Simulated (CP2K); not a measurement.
**C5H12S (SMILES CSC(C)(C)C) at GFN2-xTB**

What is the vertical electron affinity of C5H12S at GFN2-xTB? 

The calculation is run with CP2K 2026.2.

1 further run of the same task is left out (set aside as unsound or not needed).

## Step 1: The structure to begin with

The species is C5H12S (18 atoms), meant as a singlet with charge 0. As SMILES, `CSC(C)(C)C`. The coordinates come from a GFN2-xTB relaxation. This is one conformer, not always the lowest.

Some bond lengths: C1–S2 1.814 Å, S2–C3 1.859 Å, C3–C4 1.523 Å, C3–C5 1.525 Å, C3–C6 1.522 Å, C1–H7 1.086 Å, C1–H8 1.086 Å, C1–H9 1.085 Å, C4–H10 1.088 Å, C4–H11 1.088 Å, C4–H12 1.089 Å, C5–H13 1.087 Å, C5–H14 1.088 Å, C5–H15 1.087 Å, C6–H16 1.088 Å, C6–H17 1.089 Å. Some angles: C1–S2–C3 103.7°, S2–C3–C4 109.9°, S2–C3–C5 104.4°, S2–C3–C6 109.9°, C4–C3–C5 110.4°, C4–C3–C6 111.5°, C5–C3–C6 110.4°, S2–C1–H7 110.4°, S2–C1–H8 110.4°, S2–C1–H9 105.5°.

## Step 2: Energy and gradient at GFN2-xTB

Contents of mol.inp:

```
&GLOBAL
   PROJECT mol
   RUN_TYPE ENERGY_FORCE
   PRINT_LEVEL MEDIUM
&END

&FORCE_EVAL
   METHOD Quickstep
   &DFT
      ! Quickstep
      &QS
         METHOD XTB
         EPS_DEFAULT 1.0E-10
         &XTB
            GFN_TYPE TBLITE
            &TBLITE
               METHOD GFN2
            &END
            CHECK_ATOMIC_CHARGES F
         &END
      &END
      ! no periodic images
      &POISSON
         PERIODIC NONE
         POISSON_SOLVER ANALYTIC
      &END
      ! SCF settings
      &SCF
         SCF_GUESS ATOMIC
         EPS_SCF 1.0E-06
         MAX_SCF 150
         ADDED_MOS 4
         &DIAGONALIZATION
            ALGORITHM STANDARD
         &END
         &MIXING
            METHOD DIRECT_P_MIXING
            ALPHA 0.4
         &END
         &SMEAR ON
            METHOD FERMI_DIRAC
            ELECTRONIC_TEMPERATURE [K] 300
         &END
      &END
      ! extra output
      &PRINT
         &MOMENTS
            PERIODIC F
            REFERENCE COM
            MAX_MOMENT 1
         &END
         &MO ON
            ENERGIES T
            OCCUPATION_NUMBERS T
            NDIGITS 6
            &EACH
               QS_SCF 0
            &END
            ADD_LAST NUMERIC
         &END
         &HIRSHFELD OFF
         &END
      &END
   &END
   ! atoms, cell and kinds
   &SUBSYS
      &CELL
         ABC 20.6 20.5 20
         PERIODIC NONE
      &END
      &COORD
         C      8.867835     8.488390     8.638505
         S      9.007245    10.287460     8.828835
         C     10.460105    10.499690     9.969795
         C     11.712825     9.917760     9.329385
         C     10.598035    12.010330    10.131295
         C     10.165135     9.846250    11.312585
         H      9.764665     8.086550     8.176985
         H      8.678475     8.019840     9.599375
         H      8.017815     8.330460     7.982205
         H     11.648935     8.834760     9.249455
         H     11.859615    10.334220     8.335295
         H     12.582185    10.159430     9.938745
         H     10.769575    12.480160     9.165775
         H     11.434095    12.242410    10.788145
         H      9.689815    12.429680    10.557795
         H      9.224805    10.215880    11.715915
         H     10.960965    10.080900    12.017795
         H     10.105195     8.763830    11.221475
      &END
   &END
   ! extra output
   &PRINT
      &FORCES ON
      &END
   &END
&END
```

The run is started by

```
$ OMP_NUM_THREADS=1 cp2k.psmp -i mol.inp -o mol.out
```

The log of the run:

```text
CP2K| version string:                                       CP2K version 2026.2
[...]
 GLOBAL| Method name                                                        CP2K
[...]
 GLOBAL| Run type                                                   ENERGY_FORCE
[...]
                             - Atoms:                                         18
[...]
                             - Spherical basis functions:                     41
[...]
 Number of electrons:                                                         38
[...]
  *** SCF run converged in    12 steps ***
[...]
  Fermi energy:                                                -0.21977761669600
[...]
 TB_DIPOLE| Moment [Debye]          0.98500930      -0.70820119       0.73290370
 TB_DIPOLE| Derivative [a.u.]       0.00000000       0.00000000       0.00000000
[...]
 ENERGY| Total FORCE_EVAL ( QS ) energy [hartree]            -20.070299814040833
 FORCES| Atomic forces [hartree/bohr]
 FORCES|   Atom     x               y               z               |f|
 FORCES|      1 -4.13940084E-05 -1.49042683E-04 -6.45886581E-05   1.67627205E-04
 FORCES|      2  7.89819114E-05  1.44290066E-04  1.16011684E-04   2.01287049E-04
 FORCES|      3 -1.34820272E-04  1.62177067E-05 -3.60788148E-04   3.85496572E-04
 FORCES|      4 -1.56117172E-04 -1.18619471E-04  1.95052063E-04   2.76565467E-04
 FORCES|      5 -4.38730414E-05  1.35035818E-04  9.39765229E-05   1.70267739E-04
 FORCES|      6  5.02249954E-05 -5.13754653E-05  6.31505685E-05   9.56555430E-05
 FORCES|      7  1.09794499E-05  8.43364582E-06  6.92099289E-06   1.54782054E-05
 FORCES|      8  9.31134844E-06  2.92697208E-05  2.65823301E-05   4.06206603E-05
 FORCES|      9  4.31962471E-05  1.87241632E-05  2.12733803E-05   5.16630116E-05
 FORCES|     10  5.74148983E-05 -8.72524902E-05 -3.63236990E-05   1.10584261E-04
 FORCES|     11 -4.05176586E-05  2.46936767E-05 -1.37239573E-05   4.93943857E-05
 FORCES|     12  8.63266780E-05  4.17909978E-05 -2.67078029E-05   9.95594775E-05
 FORCES|     13  1.91824504E-05  4.97068913E-06 -3.85926506E-05   4.33827942E-05
[...]
```

Run time: 0.3 s. Hardware: 1 thread of Arm Neoverse V1, shared host.

## Step 3: The doublet anion at the same level

Contents of job.inp:

```
&GLOBAL
 PROJECT_NAME job
 RUN_TYPE ENERGY_FORCE
 PRINT_LEVEL MEDIUM
&END GLOBAL

&FORCE_EVAL
 METHOD QUICKSTEP
 &DFT
  CHARGE -1
  MULTIPLICITY 2
  UNRESTRICTED_KOHN_SHAM T
  &QS
   METHOD XTB
   EPS_DEFAULT 1.0E-10
   &XTB
    GFN_TYPE TBLITE
    &TBLITE
     METHOD GFN2
    &END TBLITE
    CHECK_ATOMIC_CHARGES F
   &END XTB
  &END QS
  &POISSON
   PERIODIC NONE
   POISSON_SOLVER ANALYTIC
  &END POISSON
  &SCF
   SCF_GUESS ATOMIC
   EPS_SCF 1.0E-06
   MAX_SCF 150
   ADDED_MOS 2
   &DIAGONALIZATION
    ALGORITHM STANDARD
   &END DIAGONALIZATION
   &MIXING
    METHOD DIRECT_P_MIXING
    ALPHA 0.4
   &END MIXING
   &SMEAR ON
    METHOD FERMI_DIRAC
    ELECTRONIC_TEMPERATURE [K] 300
   &END SMEAR
  &END SCF
  &PRINT
   &MOMENTS
    PERIODIC F
    REFERENCE COM
    MAX_MOMENT 1
   &END MOMENTS
   &MO ON
    ENERGIES T
    OCCUPATION_NUMBERS T
    NDIGITS 6
    &EACH
     QS_SCF 0
    &END EACH
    ADD_LAST NUMERIC
   &END MO
   &HIRSHFELD OFF
   &END HIRSHFELD
  &END PRINT
 &END DFT
 &SUBSYS
  &CELL
   ABC 20.6 20.5 20
   PERIODIC NONE
  &END CELL
  &COORD
   C      8.867835     8.488390     8.638505
   S      9.007245    10.287460     8.828835
   C     10.460105    10.499690     9.969795
   C     11.712825     9.917760     9.329385
   C     10.598035    12.010330    10.131295
   C     10.165135     9.846250    11.312585
   H      9.764665     8.086550     8.176985
   H      8.678475     8.019840     9.599375
   H      8.017815     8.330460     7.982205
   H     11.648935     8.834760     9.249455
   H     11.859615    10.334220     8.335295
   H     12.582185    10.159430     9.938745
   H     10.769575    12.480160     9.165775
   H     11.434095    12.242410    10.788145
   H      9.689815    12.429680    10.557795
   H      9.224805    10.215880    11.715915
   H     10.960965    10.080900    12.017795
   H     10.105195     8.763830    11.221475
  &END COORD
 &END SUBSYS
 &PRINT
  &FORCES ON
  &END FORCES
 &END PRINT
&END FORCE_EVAL
```

The run is started by

```
$ OMP_NUM_THREADS=1 cp2k.psmp -i job.inp -o job.out
```

The log of the run:

```text
CP2K| version string:                                       CP2K version 2026.2
[...]
 GLOBAL| Method name                                                        CP2K
[...]
 GLOBAL| Run type                                                   ENERGY_FORCE
[...]
                             - Atoms:                                         18
[...]
                             - Spherical basis functions:                     41
[...]
 Number of electrons:                                                         20
[...]
  *** SCF run converged in    13 steps ***
[...]
  Fermi energy:                                                 0.02414255693967
[...]
 TB_DIPOLE| Moment [Debye]          2.36660812       0.41161469       1.85887633
 TB_DIPOLE| Derivative [a.u.]       0.00000000       0.00000000       0.00000000
[...]
 ENERGY| Total FORCE_EVAL ( QS ) energy [hartree]            -20.156071448410295
 FORCES| Atomic forces [hartree/bohr]
 FORCES|   Atom     x               y               z               |f|
 FORCES|      1  1.73360673E-02 -2.04006999E-02  1.25804512E-02   2.95803234E-02
 FORCES|      2 -6.89300788E-02  6.06172709E-02 -5.09152703E-02   1.04967490E-01
 FORCES|      3  2.74625778E-02 -2.08842982E-02  2.02057718E-02   3.99827501E-02
 FORCES|      4  2.93584336E-03  2.24433309E-03  6.69164382E-03   7.64423340E-03
 FORCES|      5  7.89902577E-04 -5.33410182E-03  5.51299342E-04   5.42037999E-03
 FORCES|      6  6.96200742E-03  2.50244397E-03  1.51813012E-03   7.55225080E-03
 FORCES|      7  3.94085595E-03 -9.06149676E-03 -1.72439870E-03   1.00306839E-02
 FORCES|      8 -1.97341040E-04 -9.48193821E-03  3.81148226E-03   1.02212276E-02
 FORCES|      9  8.74343129E-04  2.99619445E-03  7.91666331E-04   3.21999886E-03
 FORCES|     10 -7.11661034E-04 -1.40017653E-03 -2.18599871E-04   1.58579370E-03
 FORCES|     11 -1.48932707E-03  7.93247059E-04 -1.09777168E-03   2.01306699E-03
 FORCES|     12  8.65409149E-03 -2.52336978E-04  1.63345670E-03   8.81051385E-03
 FORCES|     13 -1.59260708E-03 -1.28664045E-03 -1.15577356E-03   2.35109622E-03
[...]
```

Wall time 0.35 s (1 thread of Arm Neoverse V1, shared host).

## Step 4: Outcome

At GFN2-xTB:

| quantity | value |
| --- | --- |
| singlet C5H12S: total energy | -20.07030 Eh |
| singlet C5H12S: dipole moment (from atomic charges alone) | 1.42 D |
| singlet C5H12S: HOMO energy | -9.46 eV |
| singlet C5H12S: LUMO energy | -5.10 eV |
| singlet C5H12S: HOMO–LUMO gap | 4.35 eV |
| singlet C5H12S: largest force on an atom | 0.020 eV/Å |
| doublet anion: total energy | -20.15607 Eh |
| doublet anion: HOMO energy (highest over α and β) | 0.44 eV |
| doublet anion: LUMO energy (lowest over α and β) | 0.88 eV |
| doublet anion: largest force on an atom | 5.398 eV/Å |
| vertical electron affinity (to the doublet anion) | 2.334 eV |

In words: At fixed nuclei the extra electron is bound by 2.33 eV (54 kcal/mol). A minimal valence basis can't be trusted even for the sign of an electron affinity. No empirical shift is applied, and without it xTB methods put this difference several eV too high. The dipole (singlet C5H12S) comes from point charges on the atoms alone, without atomic dipoles, so it is partial. The HOMO (doublet anion) lies at positive energy, 0.44 eV: the electron is unbound at this level or held by a compact basis; values depend on the basis.
